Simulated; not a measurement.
Consider the interaction energy of a dimer with the counterpoise correction of C₂H₃N, SMILES C#CN (the Python package of the program (0.2.0)).

`dimer_c2h3n.py`
```python
# -*- coding: utf-8 -*-
"""Binding of a C2H3N dimer at a trial geometry."""

import dft as az

FIRST = [
    ("C", (-1.1898, -0.5136, -0.7013)),
    ("C", (-0.2493, -0.1994, -0.1)),
    ("N", (0.93, 0.1349, 0.6347)),
    ("H", (-2.0455, -0.7068, -1.2598)),
    ("H", (1.7368, 0.4428, 0.0473)),
    ("H", (0.8178, 0.8423, 1.3791)),
]
SECOND = [
    ("C", (1.1382, -4.1854, 2.7963)),
    ("C", (0.8566, -3.0605, 2.7891)),
    ("N", (0.5329, -1.6698, 2.7285)),
    ("H", (1.3246, -5.2062, 2.8646)),
    ("H", (-0.3759, -1.4538, 2.2616)),
    ("H", (0.5322, -1.1626, 3.6285)),
]

def energy(atoms, ghosts=()):
    molecule = az.Crystal.molecule()
    for symbol, xyz in atoms:
        molecule = molecule.atom(symbol, xyz)
    calc = (
        molecule.calculation()
        .basis(gaussian="def2-SVPD")
        .functional("r2scan", dispersion="d3bj")
    )
    deck = calc.input()
    if ghosts:
        deck = deck.set(az.key.basis.gaussian.ghost_atoms, [{"symbol": s, "position_ang": list(xyz)} for s, xyz in ghosts])
    return az.Session.from_dict(deck).plan().execute().report["free_energy_ev"]

# ghost atoms carry the functions of the partner
both = energy(FIRST + SECOND)
alone = energy(FIRST) + energy(SECOND)
ghosted = energy(FIRST, SECOND) + energy(SECOND, FIRST)
print(f"dimer {both:.6f} eV")
print(f"interaction, uncorrected   {23.060548 * (both - alone):8.3f} kcal/mol")
print(f"interaction, counterpoise  {23.060548 * (both - ghosted):8.3f} kcal/mol")
print(f"basis-set superposition    {23.060548 * (alone - ghosted):8.3f} kcal/mol")
```

How large is the interaction at this pose, and how much of it is basis-set superposition?

Uncorrected it is 2.653 kcal/mol, with the counterpoise correction 3.666 kcal/mol; the difference, 1.013 kcal/mol, is the superposition error. In this basis both values are repulsive.

The output:

```console
$ python dimer_c2h3n.py
DeckWarning: the engine holds no damping parameters fitted to this dispersion correction and functional, so the run takes those fitted to r2scan beside the three-body term, which d3bj leaves out (hamiltonian.dispersion, under Limitations)
dimer -7210.854513 eV
interaction, uncorrected      2.653 kcal/mol
interaction, counterpoise     3.666 kcal/mol
basis-set superposition       1.013 kcal/mol
```
(Warnings from the package without file and line.)

Caveats:
- Total energies depend on the basis set; only differences at equal settings carry meaning.
- The dimer is a generated trial pose of unrelaxed monomers, not a minimum, so the figure is no binding energy, and the basis set is small.
- A dispersion term here runs with damping parameters fitted for another variant or functional.
- Hardware and time: 28 s on 1 thread of Arm Neoverse V2, on a shared host, peak memory 0.27 GiB.
